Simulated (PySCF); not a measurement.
# S2⁺: changing the method

Starting from one script, swap the method and compare what comes out for S2⁺.

Program: PySCF 2.14.0. Level of theory: each script names its method and basis. These are calculated values, not measurements.

1 further run of the same task is left out (it didn't finish).

### Step 1. The starting structure

S2⁺: 2 atoms, charge 1, spin multiplicity 2.

Bond lengths: S1–S2 1.863 Å.

### Step 2. The base run

input.py

```python
from pyscf import gto, scf, mcscf

mol = gto.M(
    atom='S 0 0 0; S 0 0 1.863',
    basis='pcseg-1',
    charge=1,
    spin=1,
    verbose=4,
)
mf = scf.ROHF(mol)
mf.kernel()
mc = mcscf.CASCI(mf, 6, 5)
mc.kernel()
mc.analyze()
mf.dip_moment()
print('orbital energies (hartree):', mf.mo_energy[..., max(0, mol.nelec[1]-3):mol.nelec[0]+3].round(4))
```

On the command line:

```bash
$ python input.py
```

The log of this run is left out.

Base result: E(SCF) = -794.635313 Eh, 8 cycles, E(CAS) − E(SCF) = -0.04567 Eh.

The bond length is a typed value, not an optimised one. The dipole of an ion depends on the origin.

### Step 3. MP2 (UHF)

Run 1 changes step after the SCF: casci → mp2; SCF type: ROHF → UHF; frozen orbitals: none → 10.

input.py

```python
from pyscf import gto, scf, mp

mol = gto.M(
    atom='S 0 0 0; S 0 0 1.863',
    basis='pcseg-1',
    charge=1,
    spin=1,
    verbose=4,
)
mf = scf.UHF(mol)
mf.kernel()
mp.MP2(mf, frozen=10).kernel()
mf.dip_moment()
print('orbital energies (hartree):', [e[max(0, n-3):n+3].round(4) for e, n in zip(mf.mo_energy, mol.nelec)])
```

On the command line:

```bash
$ python input.py
```

Log:

```text
PySCF version 2.14.0

[INPUT] verbose = 4
[INPUT] num. atoms = 2
[INPUT] num. electrons = 31
[INPUT] charge = 1
[INPUT] spin (= nelec alpha-beta = 2S) = 1
[INPUT] symmetry False subgroup None
[INPUT] Mole.unit = angstrom
[INPUT] Symbol           X                Y                Z      unit          X                Y                Z       unit  Magmom
[INPUT]  1 S      0.000000000000   0.000000000000   0.000000000000 AA    0.000000000000   0.000000000000   0.000000000000 Bohr   0.0
[INPUT]  2 S      0.000000000000   0.000000000000   1.863000000000 AA    0.000000000000   0.000000000000   3.520559770065 Bohr   0.0

nuclear repulsion = 72.7157090689855
number of shells = 6
number of NR pGTOs = 88
number of NR cGTOs = 36
basis = pcseg-1
ecp = {}

******** <class 'pyscf.scf.uhf.UHF'> ********
method = UHF
initial guess = minao
damping factor = 0
level_shift factor = 0
DIIS = <class 'pyscf.scf.diis.CDIIS'>
diis_start_cycle = 1
diis_space = 8
diis_damp = 0
SCF conv_tol = 1e-09
SCF conv_tol_grad = None
SCF max_cycles = 50
direct_scf = True
direct_scf_tol = 1e-13
number electrons alpha = 16  beta = 15
Set gradient conv threshold to 3.16228e-05
init E= -795.104190371759

[... the frontier-level lines of each cycle are left out ...]

cycle= 1 E= -794.577575340421  delta_E= 0.527  |g|= 0.273  |ddm|= 1.55
cycle= 2 E= -794.63655241664  delta_E= -0.059  |g|= 0.0815  |ddm|= 0.596
cycle= 3 E= -794.64088729406  delta_E= -0.00433  |g|= 0.02  |ddm|= 0.121
cycle= 4 E= -794.641390078789  delta_E= -0.000503  |g|= 0.00552  |ddm|= 0.0479
cycle= 5 E= -794.641434092938  delta_E= -4.4e-05  |g|= 0.00108  |ddm|= 0.0161
cycle= 6 E= -794.641435916385  delta_E= -1.82e-06  |g|= 0.00034  |ddm|= 0.00316
cycle= 7 E= -794.641436126224  delta_E= -2.1e-07  |g|= 7.8e-05  |ddm|= 0.00107
cycle= 8 E= -794.641436136973  delta_E= -1.07e-08  |g|= 1.02e-05  |ddm|= 0.000282
cycle= 9 E= -794.641436137129  delta_E= -1.56e-10  |g|= 1.44e-06  |ddm|= 3.99e-05
Extra cycle  E= -794.641436137132  delta_E= -2.96e-12  |g|= 5.81e-07  |ddm|= 3.2e-06
converged SCF energy = -794.641436137132  <S^2> = 0.76644374  2S+1 = 2.0163767

******** <class 'pyscf.mp.ump2.UMP2'> ********
nocc = (np.int64(6), np.int64(5)), nmo = (26, 26)
frozen orbitals 10
E(UMP2) = -794.892531882444  E_corr = -0.251095745312551
E(SCS-UMP2) = -794.884873384298  E_corr = -0.243437247166515
E_corr(same-spin) = -0.0667819006252462
E_corr(oppo-spin) = -0.184313844687305

WARN: System has nonzero charge 1; the dipole moment is origin-dependent.
Location of origin: [0. 0. 0.]

Dipole moment(X, Y, Z, Debye):  0.00000, -0.00000,  4.47419
orbital energies (hartree): [array([-0.8223, -0.7467, -0.6611, -0.325 , -0.1118,  0.0838]), array([-0.7999, -0.7373, -0.7028, -0.3119, -0.273 , -0.0962])]
```

Run time: 0.71 s. Hardware: 1 thread, shared host.

Result: E(SCF) = -794.641436 Eh (-0.1666 eV from the base), 9 cycles, E(MP2) − E(SCF) = -0.25110 Eh, ⟨S²⟩ = 0.766.

### Step 4. EOM-EA

Run 2 changes step after the SCF: casci → eomea; frozen orbitals: none → 10; number of roots: none → 3.

Changes to input.py since step 2:

```diff
@@ -1,2 +1,2 @@
-from pyscf import gto, scf, mcscf
+from pyscf import gto, scf, cc
 
@@ -11,5 +11,6 @@
 mf.kernel()
-mc = mcscf.CASCI(mf, 6, 5)
-mc.kernel()
-mc.analyze()
+mycc = cc.CCSD(mf, frozen=10)
+mycc.kernel()
+e = mycc.eaccsd(nroots=3)[0]
+print('roots (eV) =', (e*27.211386).round(3))
 mf.dip_moment()
```

On the command line:

```bash
$ python input.py
```

Log:

```text
PySCF version 2.14.0

[INPUT] verbose = 4
[INPUT] num. atoms = 2
[INPUT] num. electrons = 31
[INPUT] charge = 1
[INPUT] spin (= nelec alpha-beta = 2S) = 1
[INPUT] symmetry False subgroup None
[INPUT] Mole.unit = angstrom
[INPUT] Symbol           X                Y                Z      unit          X                Y                Z       unit  Magmom
[INPUT]  1 S      0.000000000000   0.000000000000   0.000000000000 AA    0.000000000000   0.000000000000   0.000000000000 Bohr   0.0
[INPUT]  2 S      0.000000000000   0.000000000000   1.863000000000 AA    0.000000000000   0.000000000000   3.520559770065 Bohr   0.0

nuclear repulsion = 72.7157090689855
number of shells = 6
number of NR pGTOs = 88
number of NR cGTOs = 36
basis = pcseg-1
ecp = {}

******** <class 'pyscf.scf.rohf.ROHF'> ********
method = ROHF
initial guess = minao
damping factor = 0
level_shift factor = 0
DIIS = <class 'pyscf.scf.diis.CDIIS'>
diis_start_cycle = 1
diis_space = 8
diis_damp = 0
SCF conv_tol = 1e-09
SCF conv_tol_grad = None
SCF max_cycles = 50
direct_scf = True
direct_scf_tol = 1e-13
num. doubly occ = 15  num. singly occ = 1
Set gradient conv threshold to 3.16228e-05
init E= -795.104190371759

WARN: HOMO -0.179685132007061 >= LUMO -0.179685132007056

cycle= 1 E= -794.577575340421  delta_E= 0.527  |g|= 0.363  |ddm|= 1.55
  HOMO = -0.529979116445269  LUMO = -0.384593107759454  gap/eV = 3.95615
cycle= 2 E= -794.631523498924  delta_E= -0.0539  |g|= 0.108  |ddm|= 0.625
  HOMO = -0.465937676131546  LUMO = -0.323440016414457  gap/eV = 3.87756
cycle= 3 E= -794.63521269446  delta_E= -0.00369  |g|= 0.0136  |ddm|= 0.125
  HOMO = -0.462146240980827  LUMO = -0.318445642691331  gap/eV = 3.91029
cycle= 4 E= -794.635307117256  delta_E= -9.44e-05  |g|= 0.00312  |ddm|= 0.0231
  HOMO = -0.46284890179003  LUMO = -0.318745730634484  gap/eV = 3.92125
cycle= 5 E= -794.635313016592  delta_E= -5.9e-06  |g|= 0.000361  |ddm|= 0.00575
  HOMO = -0.462909640157414  LUMO = -0.318777132670889  gap/eV = 3.92205
cycle= 6 E= -794.63531309582  delta_E= -7.92e-08  |g|= 4.21e-05  |ddm|= 0.000591
  HOMO = -0.462912798023231  LUMO = -0.318781329113964  gap/eV = 3.92202
cycle= 7 E= -794.635313097048  delta_E= -1.23e-09  |g|= 6.02e-06  |ddm|= 8.6e-05
  HOMO = -0.462913042723402  LUMO = -0.318782058394831  gap/eV = 3.92200
cycle= 8 E= -794.635313097074  delta_E= -2.61e-11  |g|= 6.19e-07  |ddm|= 1.43e-05
  HOMO = -0.462913104913191  LUMO = -0.318782064403914  gap/eV = 3.92201
Extra cycle  E= -794.635313097074  delta_E= 2.27e-13  |g|= 2.06e-07  |ddm|= 1.13e-06
converged SCF energy = -794.635313097074

WARN: RCCSD method does not support ROHF method. ROHF object is converted to UHF object and UCCSD method is called.

******** <class 'pyscf.cc.uccsd.UCCSD'> ********
CC2 = 0
CCSD nocc = (np.int64(6), np.int64(5)), nmo = (26, 26)
frozen orbitals 10
max_cycle = 50
direct = 0
conv_tol = 1e-07
conv_tol_normt = 1e-06
diis_space = 6
diis_start_cycle = 0
diis_start_energy_diff = 1e+09
Init t2, MP2 energy = -0.25846802632517
Init E_corr(UCCSD) = -0.262245049884545
cycle = 1  E_corr(UCCSD) = -0.261628445373714  dE = 0.000616604511  norm(t1,t2) = 0.0921907
cycle = 2  E_corr(UCCSD) = -0.273611761331258  dE = -0.011983316  norm(t1,t2) = 0.0308241
cycle = 3  E_corr(UCCSD) = -0.273673134996697  dE = -6.13736654e-05  norm(t1,t2) = 0.0128181
cycle = 4  E_corr(UCCSD) = -0.275562986740328  dE = -0.00188985174  norm(t1,t2) = 0.00647386
cycle = 5  E_corr(UCCSD) = -0.275421692161304  dE = 0.000141294579  norm(t1,t2) = 0.00147556
cycle = 6  E_corr(UCCSD) = -0.275422367109158  dE = -6.74947853e-07  norm(t1,t2) = 0.000288482
cycle = 7  E_corr(UCCSD) = -0.275431581154403  dE = -9.21404525e-06  norm(t1,t2) = 9.69398e-05
cycle = 8  E_corr(UCCSD) = -0.275430433313704  dE = 1.1478407e-06  norm(t1,t2) = 2.90172e-05
cycle = 9  E_corr(UCCSD) = -0.275430048302457  dE = 3.85011246e-07  norm(t1,t2) = 1.09543e-05
cycle = 10  E_corr(UCCSD) = -0.275430149761916  dE = -1.01459458e-07  norm(t1,t2) = 2.77256e-06
cycle = 11  E_corr(UCCSD) = -0.275430128277026  dE = 2.14848898e-08  norm(t1,t2) = 9.89634e-07
UCCSD converged
E(UCCSD) = -794.9107432253505  E_corr = -0.275430128277026

******** <class 'pyscf.cc.eom_uccsd.EOMEA'> ********
max_space = 20
max_cycle = 50
conv_tol = 1e-07
partition = None
EOM-CCSD root 0 E = -0.3302032344059788  qpwt = 0.954751  conv = True
EOM-CCSD root 1 E = -0.3198358878113166  qpwt = 0.94693  conv = True
EOM-CCSD root 2 E = -0.300867110108151  qpwt = 0.94669  conv = True
roots (eV) = [-8.985 -8.703 -8.187]

WARN: System has nonzero charge 1; the dipole moment is origin-dependent.
Location of origin: [0. 0. 0.]

Dipole moment(X, Y, Z, Debye):  0.00000,  0.00000,  4.47419
orbital energies (hartree): [-0.8114 -0.7661 -0.7423 -0.4629 -0.3188 -0.1044  0.0855]
```

It took 1.4 s on 1 thread, shared host.

This run: E(SCF) = -794.635313 Eh (no change), 8 cycles, E(CCSD) − E(SCF) = -0.27543 Eh, attachment roots -8.985, -8.703, -8.187 eV.

Positive EA roots mean that the added electron is unbound.

(Part 1 of 4 ends here.)
